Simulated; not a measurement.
Run this with the Python package of the program (0.2.0) and show what comes out.

`methods.py`:
```python
from pathlib import Path

import dft as az
import numpy as np


def main() -> None:
    geometry_ang = [
        ("C", [-1.637, -0.1424, -0.0682]),
        ("N", [-0.5741, -0.242, -0.7936]),
        ("C", [0.5929, -0.3644, -0.082]),
        ("C", [1.4428, 0.6712, -0.0598]),
        ("S", [0.8348, -1.917, 0.6393]),
        ("H", [-1.6359, -0.1383, 1.0367]),
        ("H", [-2.6176, -0.0535, -0.5589]),
        ("H", [1.2072, 1.5903, -0.5783]),
        ("H", [2.387, 0.596, 0.4648]),
    ]
    mol = az.Crystal.molecule()
    for symbol, xyz in geometry_ang:
        mol = mol.atom(symbol, xyz)

    calc = mol.calculation().basis(gaussian="cc-pVDZ").charge(-1)

    print("functional    E (Ha)        dipole (D)   HOMO (eV)  LUMO (eV)")
    for name in ["pbe0", "blyp", "lda", "revpbe", "cam_b3lyp", "lc_wpbe"]:
        report = calc.functional(name).forces().orbitals().run(runs_dir="runs").report
        lines = Path(report["orbitals_path"]).read_text().splitlines()
        field_of = lambda key: [line.split("=")[1].strip() for line in lines if line.startswith(key)]
        orbitals = [(27.211386 * float(e), s, float(n)) for e, s, n in zip(field_of("Ene="), field_of("Spin="), field_of("Occup="))]
        homo = max(e for e, _, n in orbitals if n > 0.5)
        lumo = min(e for e, _, n in orbitals if n < 0.5)
        dipole = 4.803205 * np.linalg.norm(report["charge_distribution"]["dipole_moment_e_ang"])
        print(f"{name:10s} {report['free_energy_ev'] / 27.211386246:14.6f} {dipole:9.3f} {homo:11.3f} {lumo:10.3f}")


if __name__ == "__main__":
    main()
```

Output of `python methods.py`:
```text
functional    E (Ha)        dipole (D)   HOMO (eV)  LUMO (eV)
pbe0          -569.314983     3.886       0.248      3.984
blyp          -569.578417     3.374       1.511      3.206
lda           -566.751883     3.381       1.151      2.802
revpbe        -569.539427     3.504       1.324      3.077
cam_b3lyp     -569.567568     3.982      -0.875      5.240
lc_wpbe       -569.414383     4.294      -2.223      6.351
```

Reading the output:
- Total energies depend on the basis set; only differences at equal settings carry meaning.
- The geometry is a force-field or estimated start, not a minimum of this method, and the basis set is short of its limit. A lower total doesn't mark the better method: functionals have no common bound, and MP2 and coupled cluster aren't variational.
- An ion's dipole depends on the origin; the program takes it about the centre of nuclear charge.
- Levels such as HOMO and LUMO are orbital energies: with these approximate functionals they aren't the ionisation energy and electron affinity, and their gap isn't the fundamental gap.
- For Al to Cl the sets with a tight d function, cc-pV(X+d)Z, are usual.
- Anions want diffuse functions, which this basis lacks.
- The whole script took 19 s on 1 thread of Arm Neoverse V2 (shared host), peak memory 0.28 GiB.
